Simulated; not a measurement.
## Smallest direct gap on the k points sampled of antifluorite Mg2Ge at several levels of theory

No measured value is used here.

```json
[
 {"level (code)": "LDA+SOC", "value (eV)": "0.83"},
 {"level (code)": "BLYP", "value (eV)": "1.12"},
 {"level (code)": "PBE+SOC", "value (eV)": "0.98"},
 {"level (code)": "PBEsol+SOC", "value (eV)": "0.92"},
 {"level (code)": "RPBE", "value (eV)": "1.14"},
 {"level (code)": "CAM-B3LYP", "value (eV)": "3.97"},
 {"level (code)": "HISS", "value (eV)": "2.02"},
 {"level (code)": "HSE06+SOC", "value (eV)": "1.63"},
 {"level (code)": "PBE0+SOC", "value (eV)": "2.20"},
 {"level (code)": "G0W0@PBEsol", "value (eV)": "1.57"}
]
```

Computed values are for a static lattice. Levels without +SOC have no spin–orbit coupling; where heavier elements are present it shifts gaps, mostly down, and can invert bands.  G0W0@PBEsol: filled d or f shells below the valence bands can shift G0W0 gaps through exchange with them, which wasn't tested here. G0W0@PBEsol: a quasiparticle level at a band edge is in doubt. Values are at the measured cell. Cutoffs and k meshes differ between the levels. The program's density-functional and Hartree–Fock values are scalar-relativistic unless marked +SOC, with PAW data made under PBE.

The program is a code for electronic structure.
